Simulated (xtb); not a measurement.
xtb input:

```bash
xtb mol.xyz --gfn 1 --sp --chrg -1 --uhf 0
```
mol.xyz:
```
9

H      0.02052304     0.05589807     2.11750821
N      0.01077974     0.06690251     1.11378704
C      0.00317751     1.25279840     0.37969427
C      0.00382693    -1.08826299     0.34906554
C     -0.00941279     0.75716324    -0.93856272
C     -0.00908496    -0.67184965    -0.96432736
H      0.00842667    -2.07957621     0.78181971
H     -0.01825489     1.38383848    -1.82374512
H     -0.01719313    -1.32757185    -1.82731044
```

Problem. Predict the final energy.

Solution. -13.91507 Eh (GFN1-xTB).
